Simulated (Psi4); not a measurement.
# P2H4 (diphosphine): BLYP/aug-cc-pVDZ

What is the vertical ionisation energy of P2H4 (diphosphine) at BLYP/aug-cc-pVDZ? 

Program for the calculation: Psi4 1.11.

## 1. The system as given

P2H4: 6 atoms, total charge 0, spin state singlet. As SMILES, `PP`. The shape is that of a PBE0-D4/def2-TZVP optimisation. This is one conformer, not always the lowest.

Bond lengths: P1–P2 2.227 Å, P1–H3 1.422 Å, P1–H4 1.422 Å, P2–H5 1.422 Å, P2–H6 1.422 Å. Angles: P1–P2–H5 93.6°, P1–P2–H6 93.6°, P2–P1–H3 93.6°, P2–P1–H4 93.6°, H5–P2–H6 92.0°, H3–P1–H4 92.0°.

## 2. The energy at BLYP/aug-cc-pVDZ

Input file calc.inp:

```
memory 1600 mb

molecule mol {
  0 1
  P
  P 1 2.227162
  H 1 1.422006 2 93.57565
  H 1 1.422008 3 91.9723 2 -93.7511
  H 2 1.421958 1 93.61866 3 179.63744
  H 2 1.421962 5 91.97716 1 93.70862
  units angstrom
  symmetry c1
  no_reorient
  no_com
}

set puream true
set e_convergence 1e-09
set d_convergence 1e-08
set scf_type pk
set dft_radial_points 99
set dft_spherical_points 590

result, w = energy("blyp/aug-cc-pVDZ", return_wfn=True)
oeprop(w, "MAYER_INDICES", "DIPOLE", "MULLIKEN_CHARGES", title="BLYP")
```

Run with:

```console
$ psi4 -i calc.inp -o calc.out -n 1
```

calc.out:

```text
[...]
  Running in c1 symmetry.
[...]
  Nuclear repulsion =   88.619057487610107
[...]
  Multiplicity = 1
[...]
  Nalpha       = 17
  Nbeta        = 17
[...]
    Number of basis functions: 90
[...]
   @RKS iter   1:  -684.96456334088703   -1.71099e-01   4.27685e-03 DIIS/ADIIS
[...]
   @RKS iter  10:  -685.07966269246492   -7.95808e-12   2.96852e-09 DIIS
[...]
    Orbital Energies [Eh]
    ---------------------
    Doubly Occupied:
       1A    -76.400552     2A    -76.400546     3A     -6.320676
       4A     -6.320626     5A     -4.546797     6A     -4.546570
       7A     -4.546488     8A     -4.546475     9A     -4.542244
      10A     -4.542194    11A     -0.621909    12A     -0.529456
      13A     -0.367746    14A     -0.323347    15A     -0.304942
      16A     -0.287544    17A     -0.210050
[...]
  @RKS Final Energy:  -685.07966269246492
   => Energetics <=
    Nuclear Repulsion Energy =             88.6190574876101067
    One-Electron Energy =               -1122.5436928219230595
    Two-Electron Energy =                 396.7441511658876152
    DFT Exchange-Correlation Energy =     -47.8991785240394776
    Empirical Dispersion Energy =           0.0000000000000000
    VV10 Nonlocal Energy =                  0.0000000000000000
    Total Energy =                       -685.0796626924649217
[...]
 Multipole Moments:
 ------------------------------------------------------------------------------------
     Multipole            Electronic (a.u.)      Nuclear  (a.u.)        Total (a.u.)
 ------------------------------------------------------------------------------------
 L = 1.  Multiply by 2.5417464519 to convert [e a0] to [Debye]
 Dipole X            :          0.0070078           -0.0078328           -0.0008250
 Dipole Y            :         -0.0075795            0.0083885            0.0008090
 Dipole Z            :          0.0000497           -0.0000353            0.0000144
 Magnitude           :                                                    0.0011556
[...]
  Mulliken Charges: (a.u.)
   Center  Symbol    Alpha    Beta     Spin     Total
       1     P     7.80434  7.80434  0.00000 -0.60868
       2     P     7.80438  7.80438  0.00000 -0.60877
       3     H     0.34775  0.34775  0.00000  0.30450
       4     H     0.34792  0.34792  0.00000  0.30416
       5     H     0.34789  0.34789  0.00000  0.30422
       6     H     0.34772  0.34772  0.00000  0.30456
   Total alpha = 17.00000, Total beta = 17.00000, Total charge =  0.00000
  Mayer Bond Indices:
[...]
```

Run time: 20 s. Hardware: 1 thread of Intel Xeon Platinum 8223CL at 3.00GHz (Skylake/Cascade Lake), shared host; peak memory 0.87 GiB.

## 3. The doublet cation: energy and gradient at UBLYP/aug-cc-pVDZ

Input file input.inp:

```
memory 1.6 GB

molecule system {
  1 2
  P      0.365100    -1.048800    -0.082300
  P     -0.365200     1.049100     0.078100
  H     -0.497000    -1.521600     0.945000
  H     -0.572100    -1.392900    -1.094900
  H      0.502800     1.524600    -0.942900
  H      0.566400     1.389600     1.097000
  units angstrom
  symmetry c1
}

set globals {
  reference            uks
  puream               true
  e_convergence        1e-09
  d_convergence        1e-08
  scf_type             pk
  dft_radial_points    99
  dft_spherical_points 590
  maxiter              100
}

energy_value, wavefunction = gradient('blyp/aug-cc-pVDZ', return_wfn=True)
oeprop(wavefunction, 'WIBERG_LOWDIN_INDICES', 'LOWDIN_CHARGES', 'MULLIKEN_CHARGES', title='BLYP')
print_variables()
```

Run with:

```console
$ psi4 input.inp input.out -n 1
```

input.out:

```text
[...]
  Running in c1 symmetry.
[...]
  Nuclear repulsion =   88.619053933149516
[...]
  Multiplicity = 2
[...]
  Nalpha       = 17
  Nbeta        = 16
[...]
    Number of basis functions: 90
[...]
   @UKS iter   1:  -684.70925908367667    8.42047e-02   2.83342e-03 ADIIS/DIIS
[...]
   @UKS iter  11:  -684.75620775077175   -1.13687e-12   3.93214e-09 DIIS
[...]
   @S^2 Observed:                7.544733929E-01
[...]
  @UKS Final Energy:  -684.75620775077175
   => Energetics <=
    Nuclear Repulsion Energy =             88.6190539331495160
    One-Electron Energy =               -1113.8274870532895875
    Two-Electron Energy =                 388.0646990735979216
    DFT Exchange-Correlation Energy =     -47.6124737042295081
    Empirical Dispersion Energy =           0.0000000000000000
    VV10 Nonlocal Energy =                  0.0000000000000000
    Total Energy =                       -684.7562077507717504
[...]
 Multipole Moments:
 ------------------------------------------------------------------------------------
     Multipole            Electronic (a.u.)      Nuclear  (a.u.)        Total (a.u.)
 ------------------------------------------------------------------------------------
 L = 1.  Multiply by 2.5417464519 to convert [e a0] to [Debye]
 Dipole X            :         -0.0002499            0.0002725            0.0000226
 Dipole Y            :          0.0007754           -0.0008175           -0.0000421
 Dipole Z            :         -0.0103743            0.0114446            0.0010702
 Magnitude           :                                                    0.0010713
[...]
  -Total Gradient:
     Atom            X                  Y                   Z
    ------   -----------------  -----------------  -----------------
       1        0.023629599932    -0.008270647914    -0.001372763997
       2       -0.023605283848     0.008291276905     0.001299328191
       3       -0.004515128119     0.009882063941    -0.010905875323
       4       -0.003701026674     0.008428427014     0.012404694083
       5        0.004480513804    -0.009945124469     0.010950843065
       6        0.003711324306    -0.008385993854    -0.012376243493
[...]
  Mulliken Charges: (a.u.)
   Center  Symbol    Alpha    Beta     Spin     Total
       1     P     7.91188  7.44998  0.46190 -0.36187
       2     P     7.91194  7.45001  0.46193 -0.36195
       3     H     0.29385  0.27510  0.01874  0.43105
       4     H     0.29427  0.27493  0.01935  0.43080
       5     H     0.29424  0.27490  0.01934  0.43086
       6     H     0.29381  0.27508  0.01874  0.43111
   Total alpha = 17.00000, Total beta = 16.00000, Total charge =  1.00000
  Lowdin Charges: (a.u.)
   Center  Symbol    Alpha    Beta     Spin     Total
[...]
```

Wall time 46 s (1 thread of Intel Xeon Platinum 8223CL at 3.00GHz (Skylake/Cascade Lake), shared host); peak memory 0.87 GiB.

## 4. Results

At BLYP/aug-cc-pVDZ:

| quantity | value |
| --- | --- |
| singlet P2H4: total energy | -685.07966 Eh |
| singlet P2H4: dipole moment | 0.00 D |
| singlet P2H4: HOMO energy | -5.72 eV |
| singlet P2H4: LUMO energy | -1.08 eV |
| singlet P2H4: HOMO–LUMO gap | 4.63 eV |
| doublet cation: total energy | -684.75621 Eh |
| doublet cation: HOMO energy (highest over α and β) | -12.96 eV |
| doublet cation: LUMO energy (lowest over α and β) | -11.91 eV |
| doublet cation: ⟨S²⟩ | 0.754 |
| doublet cation: largest force on an atom | 1.289 eV/Å |
| vertical ionisation energy (to the doublet cation) | 8.802 eV |

The vertical ionisation energy comes to 8.80 eV (203 kcal/mol). −ε(HOMO) before ionisation, 5.72 eV, is 3.09 eV below this ionisation energy. Mulliken charges (singlet P2H4) run from -0.61 on P2 to +0.30 on H6; in a basis this large or diffuse they mean little.
